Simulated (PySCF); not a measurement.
methoxyethane (C3H8O), SMILES CCOC. Atoms are numbered in the order given.

```xyz
12

C      1.4760     0.5819     0.3914
C      0.6578    -0.5925    -0.1373
O     -0.5803    -0.2200    -0.7011
C     -1.5651     0.1462     0.2265
H      2.4657     0.2360     0.7306
H      1.6233     1.3328    -0.4007
H      0.9877     1.0767     1.2457
H      1.2132    -1.0977    -0.9440
H      0.5019    -1.3406     0.6691
H     -1.3183     1.0746     0.7783
H     -1.7452    -0.6536     0.9749
H     -2.4988     0.3185    -0.3289
```

Geometry: B3LYP-D3(BJ)/def2-SVP. The values are those of a single conformer.

Method: PySCF with r2SCAN/def2-TZVP.

Atomic charges (e):

```
atom    IAO  Löwdin  Mulliken  meta-Löwdin
----  -----  ------  --------  -----------
C1    -0.44   -0.32     -0.33        -0.36
C2    -0.04   -0.36      0.04         0.02
O3    -0.39    0.14     -0.32        -0.39
C4    -0.20   -0.37     -0.15        -0.12
H5     0.15    0.12      0.10         0.12
H6     0.15    0.12      0.11         0.12
H7     0.14    0.12      0.10         0.11
H8     0.15    0.13      0.09         0.12
H9     0.11    0.11      0.06         0.08
H10    0.12    0.10      0.09         0.09
H11    0.12    0.10      0.08         0.09
H12    0.16    0.11      0.12         0.13
```

Computed Mayer and Wiberg (Löwdin basis) orders of the bonds:
| bond | Mayer | Wiberg |
|---|---|---|
| C1–C2 | 0.97 | 1.32 |
| C2–O3 | 0.97 | 1.49 |
| O3–C4 | 0.98 | 1.55 |
| C1–H5 | 0.97 | 0.90 |
| C1–H6 | 0.97 | 0.91 |
| C1–H7 | 0.97 | 0.91 |
| C2–H8 | 0.96 | 0.87 |
| C2–H9 | 0.97 | 0.87 |
| C4–H10 | 0.96 | 0.94 |
| C4–H11 | 0.97 | 0.93 |
| C4–H12 | 0.98 | 0.94 |
